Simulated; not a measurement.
Input file for the program: R-revPBE/def2-TZVPPD on H2S (SMILES S). Files ending in .json are basis or fitting sets from the Basis Set Exchange.

Input:
```yaml
crystal:
  periodic: [false, false, false]
  atoms:
    - {symbol: S, position_ang: [-0.28019333, 0.37876062, 0.35636734]}
    - {symbol: H, position_ang: [-0.42542070, -0.95568377, 0.34686382]}
    - {symbol: H, position_ang: [1.00566485, 0.29105727, 0.73162682]}
basis:
  gaussian:
    orbitals: def2-TZVPPD.json
hamiltonian:
  xc: {name: revPBE}
scf: {lower_state_search: off}
```

Program output:

```
WARN dft: RAYON_NUM_THREADS=1 ignored (pool sized by the plan → 1); use --threads N
Functional definition: revPBE
these checks for a lower state are left out or cut short: stability, starts, cluster_reference, orbital_swaps, neighbouring_geometries, increment
integrals: 0.01 GiB planned
436 factors; their error is unknown
mean field: 0.15 GiB planned
mean field evaluation 1: about -10865.7151 eV, gradient 1.6e1 eV
mean field evaluation 2: about -10865.6789 eV, gradient 1.8e1 eV
mean field evaluation 4: about -10866.4713 eV, gradient 9.1e-1 eV
mean field evaluation 8: about -10866.4616 eV, gradient 1.6e-3 eV
mean field -10866.46155839 eV, -399.3350967188 hartree, gradient 3.3e-6 eV, S^2 0.000000; 0 other end points of the search recorded, 0 dependent functions left out
reference -10866.46162138 eV, -399.3350990336 hartree; 9, 9 occupied and 76, 76 virtual orbitals, 436 factors
Total energy: -10866.46162138 eV, -399.3350990336 hartree
Checks for a lower state left out: stability, starts, cluster_reference, orbital_swaps, neighbouring_geometries, increment
```

The calculation finished and met its thresholds.

Cost: around 0.4 core-seconds (rough).
